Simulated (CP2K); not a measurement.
# BSiH5 (boranylsilane): GFN1-xTB

Aim: the energy change on altering one bond length of BSiH5 (boranylsilane) at GFN1-xTB, from 2 runs. 

The calculation is run with CP2K 2026.2.

3 further runs of the same task are left out: 1 that didn't finish, 2 set aside as unsound or not needed.

### Step 1. The structure to begin with

BSiH5: 7 atoms, total charge 0, spin state singlet. SMILES: `B[SiH3]`. Geometry: relaxed at PBE0-D4/def2-TZVP.

Bond lengths: B1–Si2 2.010 Å, B1–H3 1.196 Å, B1–H4 1.195 Å, Si2–H5 1.492 Å, Si2–H6 1.492 Å, Si2–H7 1.487 Å. Angles: B1–Si2–H5 108.8°, B1–Si2–H6 108.8°, B1–Si2–H7 115.1°, Si2–B1–H3 118.9°, Si2–B1–H4 123.6°, H5–Si2–H6 107.3°, H5–Si2–H7 108.3°, H6–Si2–H7 108.3°, H3–B1–H4 117.5°.

### Step 2. The energy at GFN1-xTB

File mol.inp:

```
&GLOBAL
  PROJECT_NAME mol
  RUN_TYPE ENERGY
  PRINT_LEVEL MEDIUM
&END GLOBAL
&FORCE_EVAL
  METHOD QUICKSTEP
  &DFT
    CHARGE 0
    MULTIPLICITY 1
    # Quickstep
    &QS
      METHOD XTB
      EPS_DEFAULT 1.0E-10
      &XTB
        GFN_TYPE 1
        CHECK_ATOMIC_CHARGES F
      &END XTB
    &END QS
    &POISSON
      PERIODIC NONE
      POISSON_SOLVER ANALYTIC
    &END POISSON
    &SCF
      SCF_GUESS ATOMIC
      EPS_SCF 1.0E-07
      MAX_SCF 80
      ADDED_MOS 4
      &DIAGONALIZATION
        ALGORITHM STANDARD
      &END DIAGONALIZATION
      &MIXING
        METHOD BROYDEN_MIXING
        ALPHA 0.2
        NBUFFER 8
      &END MIXING
    &END SCF
    &PRINT
      &MOMENTS
        PERIODIC F
        REFERENCE COM
        MAX_MOMENT 1
      &END MOMENTS
      &MO ON
        ENERGIES T
        OCCUPATION_NUMBERS T
        NDIGITS 6
        &EACH
          QS_SCF 0
        &END EACH
        ADD_LAST NUMERIC
      &END MO
      &HIRSHFELD OFF
      &END HIRSHFELD
    &END PRINT
  &END DFT
  &SUBSYS
    # box in angstrom
    &CELL
      ABC [angstrom] 10.6 11.4 10.4
      PERIODIC NONE
    &END CELL
    &COORD
      B     -0.043200    -1.189000     0.204300
      Si     0.089100     0.785300    -0.148500
      H     -1.126000    -1.690600     0.290100
      H      0.906400    -1.902500     0.335400
      H     -0.616000     1.093400    -1.427200
      H     -0.623600     1.516700     0.939600
      H      1.474500     1.318800    -0.239500
    &END COORD
    &TOPOLOGY
      &CENTER_COORDINATES
      &END CENTER_COORDINATES
    &END TOPOLOGY
  &END SUBSYS
&END FORCE_EVAL
```

Launch:

```console
$ OMP_NUM_THREADS=1 cp2k.psmp -i mol.inp > mol.out 2>&1
```

What it wrote (excerpt; [...] marks lines left out):

```text
CP2K| version string:                                       CP2K version 2026.2
[...]
 GLOBAL| Method name                                                        CP2K
[...]
 GLOBAL| Run type                                                         ENERGY
[...]
                             - Atoms:                                          7
[...]
                             - Spherical basis functions:                     23
[...]
 Number of electrons:                                                         12
[...]
     1 NoMix/Diag. 0.20E+00    0.0     0.22777095        -5.8831932730 -5.88E+00
[...]
    38 Broy./Diag. 0.20E+00    0.0     0.00000008        -5.8918329336 -7.23E-09
  *** SCF run converged in    38 steps ***
[...]
 TB_DIPOLE| Moment [Debye]          0.00844357      -0.58809904       0.10538198
 TB_DIPOLE| Derivative [a.u.]       0.00000000       0.00000000       0.00000000
[...]
 ENERGY| Total FORCE_EVAL ( QS ) energy [hartree]             -5.891832933562948
[...]
```

Wall time 0.28 s (1 thread of Arm Neoverse V2, shared host).

### Step 3. The distorted shape

File gas.inp:

```
&GLOBAL
    PROJECT_NAME gas
    RUN_TYPE ENERGY
    PRINT_LEVEL MEDIUM
&END GLOBAL

&FORCE_EVAL
    METHOD QS
    &DFT
        CHARGE 0
        MULTIPLICITY 1
        &QS
            METHOD XTB
            EPS_DEFAULT 1.0E-10
            &XTB
                GFN_TYPE 1
                CHECK_ATOMIC_CHARGES F
            &END XTB
        &END QS
        &POISSON
            PERIODIC NONE
            POISSON_SOLVER ANALYTIC
        &END POISSON
        &SCF
            SCF_GUESS ATOMIC
            EPS_SCF 1.0E-07
            MAX_SCF 80
            ADDED_MOS 4
            &DIAGONALIZATION
                ALGORITHM STANDARD
            &END DIAGONALIZATION
            &MIXING
                METHOD BROYDEN_MIXING
                ALPHA 0.2
                NBUFFER 8
            &END MIXING
        &END SCF
        &PRINT
            &MOMENTS
                PERIODIC F
                REFERENCE COM
                MAX_MOMENT 1
            &END MOMENTS
            &MO ON
                ENERGIES T
                OCCUPATION_NUMBERS T
                NDIGITS 6
                &EACH
                    QS_SCF 0
                &END EACH
                ADD_LAST NUMERIC
            &END MO
            &HIRSHFELD OFF
            &END HIRSHFELD
        &END PRINT
    &END DFT
    &SUBSYS
        &CELL
            ABC [angstrom] 10.8 11.4 10.4
            PERIODIC NONE
        &END CELL
        &COORD
            B     -0.251045    -1.269038     0.217952
            Si    -0.118745     0.705262    -0.134848
            H     -1.333845    -1.770638     0.303752
            H      0.698555    -1.982538     0.349052
            H     -0.823845     1.013362    -1.413548
            H     -0.831445     1.436662     0.953252
            H      1.474500     1.318800    -0.239500
        &END COORD
        &TOPOLOGY
            &CENTER_COORDINATES
            &END CENTER_COORDINATES
        &END TOPOLOGY
    &END SUBSYS
&END FORCE_EVAL
```

Launch:

```console
$ OMP_NUM_THREADS=1 cp2k.psmp -i gas.inp > gas.out 2>&1
```

What it wrote (excerpt; [...] marks lines left out):

```text
CP2K| version string:                                       CP2K version 2026.2
[...]
 GLOBAL| Method name                                                        CP2K
[...]
 GLOBAL| Run type                                                         ENERGY
[...]
                             - Atoms:                                          7
[...]
                             - Spherical basis functions:                     23
[...]
 Number of electrons:                                                         12
[...]
     1 NoMix/Diag. 0.20E+00    0.0     0.24254967        -5.8678841966 -5.87E+00
[...]
    36 Broy./Diag. 0.20E+00    0.0     0.00000005        -5.8779094687  2.88E-08
  *** SCF run converged in    36 steps ***
[...]
 TB_DIPOLE| Moment [Debye]         -0.28808846      -0.69641725       0.12380213
 TB_DIPOLE| Derivative [a.u.]       0.00000000       0.00000000       0.00000000
[...]
 ENERGY| Total FORCE_EVAL ( QS ) energy [hartree]             -5.877909468744368
[...]
```

Wall time 0.28 s (1 thread of Arm Neoverse V2, shared host).

### Step 4. Summary of results

At GFN1-xTB:

| quantity | value |
| --- | --- |
| first shape: total energy | -5.89183 Eh |
| first shape: dipole moment (from atomic charges alone) | 0.60 D |
| first shape: HOMO energy | -11.68 eV |
| first shape: LUMO energy | -9.11 eV |
| first shape: HOMO–LUMO gap | 2.57 eV |
| first shape: dispersion energy | -3.69 kJ/mol |
| distorted shape: total energy | -5.87791 Eh |
| distorted shape: dipole moment (from atomic charges alone) | 0.76 D |
| distorted shape: HOMO energy | -11.66 eV |
| distorted shape: LUMO energy | -9.10 eV |
| distorted shape: HOMO–LUMO gap | 2.57 eV |
| distorted shape: dispersion energy | -3.76 kJ/mol |
| energy change with the Si2–H7 bond stretched from 1.487 to 1.711 Å | 0.379 eV |

With the Si2–H7 bond stretched from 1.487 to 1.711 Å the energy rises by 0.38 eV (8.7 kcal/mol). The first shape isn't relaxed at this level, so the change isn't measured from a minimum. The dipole (first shape) comes from point charges on the atoms alone, without atomic dipoles, so it is partial. The dipole (distorted shape) comes from point charges on the atoms alone, without atomic dipoles, so it is partial.
